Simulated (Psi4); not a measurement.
**UBHLYP/def2-SVPD run of Si2H3F (SMILES F[Si][SiH3])**

What is the vertical ionisation energy of Si2H3F at UBHLYP/def2-SVPD? 

The results are computed with Psi4 1.11.

## Step 1: The structure to begin with

Si2H3F has 6 atoms, charge 0, and is taken as a triplet. SMILES: `F[Si][SiH3]`. Geometry: relaxed at GFN2-xTB.

Bond lengths: F1–Si2 1.664 Å, Si2–Si3 2.271 Å, Si3–H4 1.471 Å, Si3–H5 1.463 Å, Si3–H6 1.471 Å. Angles: F1–Si2–Si3 109.4°, Si2–Si3–H4 116.3°, Si2–Si3–H5 100.6°, Si2–Si3–H6 116.1°, H4–Si3–H5 109.3°, H4–Si3–H6 104.9°, H5–Si3–H6 109.4°.

## Step 2: The energy at UBHLYP/def2-SVPD

The input, fh3si2.xyz:

```xyz
6
FH3Si2
F      0.305600    -2.264910     1.255600
Si     1.182750    -1.160380     0.372400
Si    -0.176850     0.540110    -0.272780
H     -1.296890     0.179960    -1.156100
H      0.771310     1.376770    -1.009080
H     -0.785920     1.328460     0.809960
```

The input, calc.py:

```python
import psi4

psi4.set_memory(1600000000)
psi4.set_num_threads(1)
psi4.core.set_output_file('run.log', False)

with open('fh3si2.xyz') as f:
    atoms = ''.join(f.readlines()[2:])
molecule = psi4.geometry('0 3\n' + atoms + 'symmetry c1\nno_reorient\nno_com')

psi4.set_options({
    'basis': 'def2-SVPD',
    'reference': 'uks',
    'puream': True,
    'e_convergence': 1e-09,
    'd_convergence': 1e-08,
    'scf_type': 'pk',
    'dft_radial_points': 99,
    'dft_spherical_points': 590,
    'maxiter': 200,
})

energy_value, wavefunction = psi4.energy('BHHLYP', molecule=molecule, return_wfn=True)
psi4.oeprop(wavefunction, 'MULLIKEN_CHARGES', 'MAYER_INDICES', 'QUADRUPOLE', title='BHHLYP')
print('E =', round(energy_value, 9))
for k, v in sorted(psi4.core.scalar_variables().items()):
    print(f'{k:45s} {v:18.10f}')
```

The run is started by

```console
python calc.py
```

run.log:

```text
=> Loading Basis Set <=

    Name: DEF2-SVPD
    Role: ORBITAL
    Keyword: BASIS

         ---------------------------------------------------------
                                   SCF
                              UKS Reference
                        1 Threads,   1525 MiB Core
         ---------------------------------------------------------

  ==> Geometry <==

    Molecular point group: c1
    Full point group: C1

    Geometry (in Angstrom), charge = 0, multiplicity = 3:

       Center              X                  Y                   Z               Mass
    ------------   -----------------  -----------------  -----------------  -----------------
         F            0.305600000000    -2.264910000000     1.255600000000    18.998403162730
         SI           1.182750000000    -1.160380000000     0.372400000000    27.976926534650
         SI          -0.176850000000     0.540110000000    -0.272780000000    27.976926534650
         H           -1.296890000000     0.179960000000    -1.156100000000     1.007825032230
         H            0.771310000000     1.376770000000    -1.009080000000     1.007825032230
         H           -0.785920000000     1.328460000000     0.809960000000     1.007825032230

  Running in c1 symmetry.

  Rotational constants: A =      0.61678  B =      0.08180  C =      0.07396 [cm^-1]
  Rotational constants: A =  18490.71554  B =   2452.40081  C =   2217.36633 [MHz]
  Nuclear repulsion =  132.965292027693152

  Charge       = 0
  Multiplicity = 3
  Electrons    = 40
  Nalpha       = 21
  Nbeta        = 19

  ==> Algorithm <==

  SCF Algorithm Type is PK.
  DIIS enabled.
  MOM disabled.
  Fractional occupation disabled.
  Guess Type is SAD.
  Energy threshold   = 1.00e-09
  Density threshold  = 1.00e-08
  Integral threshold = 1.00e-12

  ==> Primary Basis <==

  Basis Set: DEF2-SVPD
    Blend: DEF2-SVPD
    Number of shells: 41
    Number of basis functions: 95
    Number of Cartesian functions: 101
    Spherical Harmonics?: true
    Max angular momentum: 2

  ==> DFT Potential <==

   => LibXC <=

    Version 7.1.2

   => Composite Functional: BHANDHLYP <=

    BHandHLYP Hyb-GGA Exchange-Correlation Functional

    Defined through Gaussian implementation.

    Deriv               =              1
    GGA                 =           TRUE
    Meta                =          FALSE

    Exchange Hybrid     =           TRUE
    MP2 Hybrid          =          FALSE

   => Exchange Functionals <=

    0.5000         Becke 88

   => Exact (HF) Exchange <=

    0.5000               HF

   => Correlation Functionals <=

    1.0000   Lee, Yang & Parr

   => LibXC Density Thresholds  <==

    XC_HYB_GGA_XC_BHANDHLYP:  1.00E-15

   => Molecular Quadrature <=

    Radial Scheme          =       TREUTLER
    Pruning Scheme         =           NONE
    Nuclear Scheme         =       TREUTLER

    Blocking Scheme        =         OCTREE
    BS radius alpha        =              1
    Pruning alpha          =              1
    Radial Points          =             99
    Spherical Points       =            590
    Total Points           =         336376
    Total Blocks           =           2448
    Max Points             =            256
    Max Functions          =             94
    Weights Tolerance      =       1.00E-15

  ==> Integral Setup <==

  Using in-core PK algorithm.
   Calculation information:
      Number of atoms:                   6
      Number of AO shells:              41
      Number of primitives:             73
      Number of atomic orbitals:       101
      Number of basis functions:        95

      Integral cutoff                 1.00e-12
      Number of threads:                 1

  Performing in-core PK
  Using 20798160 doubles for integral storage.
  We computed 348342 shell quartets total.
  Whereas there are 371091 unique shell quartets.

  ==> DiskJK: Disk-Based J/K Matrices <==

    J tasked:                  Yes
    K tasked:                  Yes
    wK tasked:                  No
    Memory [MiB]:              621
    Schwarz Cutoff:          1E-12

  Cached 50.0% of DFT collocation blocks in 0.383 [GiB].

  Minimum eigenvalue in the overlap matrix is 3.4601525038E-04.
  Reciprocal condition number of the overlap matrix is 5.0165444582E-05.
    Using symmetric orthogonalization.

  ==> Pre-Iterations <==

  SCF Guess: Superposition of Atomic Densities via on-the-fly atomic UHF (no occupation information).

   -------------------------
    Irrep   Nso     Nmo
   -------------------------
     A         95      95
   -------------------------
    Total      95      95
   -------------------------

  ==> Iterations <==

                        Total Energy        Delta E     RMS |[F,P]|

   @UKS iter SAD:  -679.68401706507450   -6.79684e+02   0.00000e+00
   @UKS iter   1:  -680.21883845624268   -5.34821e-01   4.03844e-03 DIIS/ADIIS
   @UKS iter   2:  -680.20645205200162    1.23864e-02   5.10595e-03 DIIS/ADIIS
   @UKS iter   3:  -680.28721658055008   -8.07645e-02   4.48552e-04 DIIS/ADIIS
   @UKS iter   4:  -680.28837705462433   -1.16047e-03   1.26758e-04 DIIS/ADIIS
   @UKS iter   5:  -680.28854971484384   -1.72660e-04   2.53555e-05 DIIS
   @UKS iter   6:  -680.28856276091994   -1.30461e-05   8.72226e-06 DIIS
   @UKS iter   7:  -680.28856492364594   -2.16273e-06   2.94583e-06 DIIS
   @UKS iter   8:  -680.28856519241879   -2.68773e-07   9.55309e-07 DIIS
   @UKS iter   9:  -680.28856521528428   -2.28655e-08   2.92669e-07 DIIS
   @UKS iter  10:  -680.28856521762384   -2.33956e-09   1.00691e-07 DIIS
   @UKS iter  11:  -680.28856521791033   -2.86491e-10   2.40931e-08 DIIS
   @UKS iter  12:  -680.28856521792443   -1.40972e-11   7.74868e-09 DIIS
  Energy and wave function converged.

  ==> Post-Iterations <==

   Electrons on quadrature grid:
      Nalpha   =   20.9999987389 ; deviation = -1.261e-06
      Nbeta    =   18.9999988346 ; deviation = -1.165e-06
      Ntotal   =   39.9999975735 ; deviation = -2.426e-06

   @Spin Contamination Metric:   5.470212076E-03
   @S^2 Expected:                2.000000000E+00
   @S^2 Observed:                2.005470212E+00
   @S   Expected:                1.000000000E+00
   @S   Observed:                1.000000000E+00

    Orbital Energies [Eh]
    ---------------------

    Alpha Occupied:

       1A    -67.191551     2A    -67.153798     3A    -25.308112
       4A     -5.664531     5A     -5.632531     6A     -3.933163
       7A     -3.932483     8A     -3.928523     9A     -3.901540
      10A     -3.898331    11A     -3.898034    12A     -1.318319
      13A     -0.673544    14A     -0.609974    15A     -0.536183
      16A     -0.535673    17A     -0.478856    18A     -0.427976
      19A     -0.425221    20A     -0.315788    21A     -0.236729

    Alpha Virtual:

      22A      0.007004    23A      0.033657    24A      0.044928
      25A      0.066382    26A      0.066635    27A      0.101098
      28A      0.107012    29A      0.116430    30A      0.133977
      31A      0.147763    32A      0.155072    33A      0.175993
      34A      0.186601    35A      0.193311    36A      0.198523
      37A      0.233357    38A      0.256539    39A      0.267906
      40A      0.271720    41A      0.274904    42A      0.279916
      43A      0.307476    44A      0.321380    45A      0.342252
      46A      0.362293    47A      0.365682    48A      0.380907
      49A      0.396339    50A      0.404545    51A      0.434052
      52A      0.456411    53A      0.478458    54A      0.544137
      55A      0.549200    56A      0.576235    57A      0.583982
      58A      0.605846    59A      0.631083    60A      0.647162
      61A      0.692077    62A      0.711105    63A      0.715655
      64A      0.725257    65A      0.773729    66A      0.775883
      67A      0.814591    68A      0.825661    69A      0.858361
      70A      0.887965    71A      0.943843    72A      0.946516
      73A      0.985610    74A      1.022368    75A      1.118507
      76A      1.127402    77A      1.160682    78A      1.527002
      79A      1.570882    80A      1.659980    81A      1.730057
      82A      1.785063    83A      1.858129    84A      1.875462
      85A      1.966272    86A      2.001471    87A      2.147288
      88A      2.182415    89A      2.336468    90A      2.376810
      91A      3.466407    92A      3.466606    93A      3.481126
      94A      3.512297    95A      3.616055

    Beta Occupied:

       1A    -67.183995     2A    -67.152438     3A    -25.302706
       4A     -5.655024     5A     -5.630734     6A     -3.924575
       7A     -3.918977     8A     -3.915525     9A     -3.897570
      10A     -3.897353    11A     -3.896744    12A     -1.305770
      13A     -0.646759    14A     -0.593925    15A     -0.516974
      16A     -0.515122    17A     -0.438962    18A     -0.416201
      19A     -0.406972

    Beta Virtual:

      20A     -0.115777    21A     -0.044219    22A      0.021753
      23A      0.040600    24A      0.052829    25A      0.072735
      26A      0.083311    27A      0.111296    28A      0.127627
      29A      0.131147    30A      0.142018    31A      0.152253
      32A      0.158711    33A      0.182292    34A      0.198307
      35A      0.199937    36A      0.206151    37A      0.240704
      38A      0.260202    39A      0.271245    40A      0.275019
      41A      0.280447    42A      0.283184    43A      0.309551
      44A      0.323178    45A      0.349806    46A      0.369510
      47A      0.369858    48A      0.387835    49A      0.398813
      50A      0.408347    51A      0.436273    52A      0.460094
      53A      0.496372    54A      0.572780    55A      0.573698
      56A      0.597482    57A      0.601704    58A      0.632631
      59A      0.636448    60A      0.651452    61A      0.695204
      62A      0.712577    63A      0.717635    64A      0.734136
      65A      0.790347    66A      0.800900    67A      0.831958
      68A      0.833044    69A      0.862258    70A      0.903544
      71A      0.947886    72A      0.957339    73A      0.995219
      74A      1.031541    75A      1.120664    76A      1.135746
      77A      1.170895    78A      1.537490    79A      1.579210
      80A      1.663574    81A      1.735573    82A      1.788993
      83A      1.860896    84A      1.879690    85A      1.969407
      86A      2.005969    87A      2.151168    88A      2.187042
      89A      2.342356    90A      2.379221    91A      3.474852
      92A      3.476239    93A      3.488998    94A      3.517992
      95A      3.623307

    Final Occupation by Irrep:
              A
    DOCC [    19 ]
    SOCC [     2 ]
    NA   [    21 ]
    NB   [    19 ]

  @UKS Final Energy:  -680.28856521792443

   => Energetics <=

    Nuclear Repulsion Energy =            132.9652920276931525
    One-Electron Energy =               -1207.6244973444227071
    Two-Electron Energy =                 421.8237220779741961
    DFT Exchange-Correlation Energy =     -27.4530819791689211
    Empirical Dispersion Energy =           0.0000000000000000
    VV10 Nonlocal Energy =                  0.0000000000000000
    Total Energy =                       -680.2885652179243152

  UHF NO Occupations:
  HONO-2 :   19  A 1.9979821
  HONO-1 :   20  A 1.0000000
  HONO-0 :   21  A 1.0000000
  LUNO+0 :   22  A 0.0020179
  LUNO+1 :   23  A 0.0002173
  LUNO+2 :   24  A 0.0002080
  LUNO+3 :   25  A 0.0001170

Computation Completed

Properties will be evaluated at   0.000000,   0.000000,   0.000000 [a0]

Properties computed using the SCF density matrix

 Multipole Moments:

 ------------------------------------------------------------------------------------
     Multipole            Electronic (a.u.)      Nuclear  (a.u.)        Total (a.u.)
 ------------------------------------------------------------------------------------

 L = 1.  Multiply by 2.5417464519 to convert [e a0] to [Debye]
 Dipole X            :        -29.0998726           29.3313841            0.2315115
 Dipole Y            :         49.9629152          -49.4782834            0.4846318
 Dipole Z            :        -21.7768039           21.4292297           -0.3475742
 Magnitude           :                                                    0.6397448

 ------------------------------------------------------------------------------------

	total time  =         17 seconds =       0.28 minutes

Properties will be evaluated at   0.000000,   0.000000,   0.000000 [a0]

Properties computed using the BHHLYP density matrix

 Multipole Moments:

 ------------------------------------------------------------------------------------
     Multipole            Electronic (a.u.)      Nuclear  (a.u.)        Total (a.u.)
 ------------------------------------------------------------------------------------

 L = 1.  Multiply by 2.5417464519 to convert [e a0] to [Debye]
 Dipole X            :        -29.0998726           29.3313841            0.2315115
 Dipole Y            :         49.9629152          -49.4782834            0.4846318
 Dipole Z            :        -21.7768039           21.4292297           -0.3475742
 Magnitude           :                                                    0.6397448

 L = 2.  Multiply by 1.3450342976 to convert [e a0^2] to [Debye ang]
 Quadrupole XX       :       -108.3990640           84.8394444          -23.5596196
 Quadrupole XY       :         95.3505126          -96.4057309           -1.0552183
 Quadrupole XZ       :        -36.9306009           37.0662992            0.1356983
 Quadrupole YY       :       -287.6735228          259.9587024          -27.7148204
 Quadrupole YZ       :        123.8672765         -122.2307869            1.6364897
 Quadrupole ZZ       :        -98.4882027           72.0744327          -26.4137700
 Traceless XX        :         56.4545325          -54.1180821            2.3364504
 Traceless YY        :       -122.8199263          121.0011759           -1.8187504
 Traceless ZZ        :         66.3653938          -66.8830938           -0.5177000

 ------------------------------------------------------------------------------------
  Mulliken Charges: (a.u.)
   Center  Symbol    Alpha    Beta     Spin     Total
       1     F     4.83893  4.80509  0.03384 -0.64402
       2    SI     7.50321  5.84606  1.65715  0.65073
       3    SI     7.34662  7.10378  0.24283 -0.45040
       4     H     0.44553  0.40521  0.04032  0.14926
       5     H     0.42028  0.43468 -0.01439  0.14504
       6     H     0.44543  0.40518  0.04025  0.14939

   Total alpha = 21.00000, Total beta = 19.00000, Total charge = -0.00000

  Mayer Bond Indices:

  Total Bond Index:
  Irrep: 1 Size: 6 x 6

                 1                   2                   3                   4                   5

    1     0.00000000000000     0.69647415082957     0.03211689384513     0.00036559883718    -0.00291260387469
    2     0.69647415082957     0.00000000000000     1.13037007477816     0.00465787974995    -0.00615689496213
    3     0.03211689384513     1.13037007477816     0.00000000000000     0.90284837398903     0.91756845865960
    4     0.00036559883718     0.00465787974995     0.90284837398903     0.00000000000000    -0.01064884378664
    5    -0.00291260387469    -0.00615689496213     0.91756845865960    -0.01064884378664     0.00000000000000
    6     0.00031214331681     0.00460601436431     0.90279638759457    -0.01161368510834    -0.01061481615376

                 6

    1     0.00031214331681
    2     0.00460601436431
    3     0.90279638759457
    4    -0.01161368510834
    5    -0.01061481615376
    6     0.00000000000000

  Alpha Contribution:
  Irrep: 1 Size: 6 x 6

                 1                   2                   3                   4                   5

    1     0.00000000000000     0.29640565946964     0.00259676174694     0.00010953242723    -0.00091624935454
    2     0.29640565946964     0.00000000000000     0.67637192341716     0.00109765587253    -0.00477801869725
    3     0.00259676174694     0.67637192341716     0.00000000000000     0.44528392692351     0.45625611197268
    4     0.00010953242723     0.00109765587253     0.44528392692351     0.00000000000000    -0.00581382720344
    5    -0.00091624935454    -0.00477801869725     0.45625611197268    -0.00581382720344     0.00000000000000
    6     0.00009174679828     0.00100202917105     0.44524571510096    -0.00715653980032    -0.00578407866575

                 6

    1     0.00009174679828
    2     0.00100202917105
    3     0.44524571510096
    4    -0.00715653980032
    5    -0.00578407866575
    6     0.00000000000000

  Beta Contribution:
  Irrep: 1 Size: 6 x 6

                 1                   2                   3                   4                   5

    1     0.00000000000000     0.40006849135993     0.02952013209818     0.00025606640995    -0.00199635452015
    2     0.40006849135993     0.00000000000000     0.45399815136100     0.00356022387742    -0.00137887626487
    3     0.02952013209818     0.45399815136100     0.00000000000000     0.45756444706552     0.46131234668692
    4     0.00025606640995     0.00356022387742     0.45756444706552     0.00000000000000    -0.00483501658320
    5    -0.00199635452015    -0.00137887626487     0.46131234668692    -0.00483501658320     0.00000000000000
    6     0.00022039651853     0.00360398519326     0.45755067249361    -0.00445714530801    -0.00483073748802

                 6

    1     0.00022039651853
    2     0.00360398519326
    3     0.45755067249361
    4    -0.00445714530801
    5    -0.00483073748802
    6     0.00000000000000

  Atomic Valences:

 #  #
 Irrep: 1
      1:    0.726356182953995
      2:    1.829951224759858
      3:    3.885700188866495
      4:    0.885609323681190
      5:    0.887235299882380
      6:    0.885486044013587
```

The script printed:

```text
Memory set to   1.490 GiB by Python driver.
  Threads set to 1 by Python driver.
E = -680.288565218
CURRENT ENERGY                                   -680.2885652179
CURRENT REFERENCE ENERGY                         -680.2885652179
DD SOLVATION ENERGY                                 0.0000000000
DFT FUNCTIONAL TOTAL ENERGY                      -680.2885652179
DFT TOTAL ENERGY                                 -680.2885652179
DFT VV10 ENERGY                                     0.0000000000
DFT XC ENERGY                                     -27.4530819792
GRID ELECTRONS ALPHA                               20.9999987389
GRID ELECTRONS BETA                                18.9999988346
GRID ELECTRONS TOTAL                               39.9999975735
NUCLEAR REPULSION ENERGY                          132.9652920277
ONE-ELECTRON ENERGY                             -1207.6244973444
PCM POLARIZATION ENERGY                             0.0000000000
PE ENERGY                                           0.0000000000
SCF ITERATION ENERGY                             -680.2885652179
SCF ITERATIONS                                     12.0000000000
SCF TOTAL ENERGY                                 -680.2885652179
TWO-ELECTRON ENERGY                               421.8237220780
XC GRID RADIAL POINTS                              99.0000000000
XC GRID SPHERICAL POINTS                          590.0000000000
XC GRID TOTAL POINTS                           336376.0000000000
```

Wall time 19 s (1 thread of Intel Xeon 6975P-C (Granite Rapids), shared host); peak memory 0.77 GiB.

(Continued in part 2 of 2.)
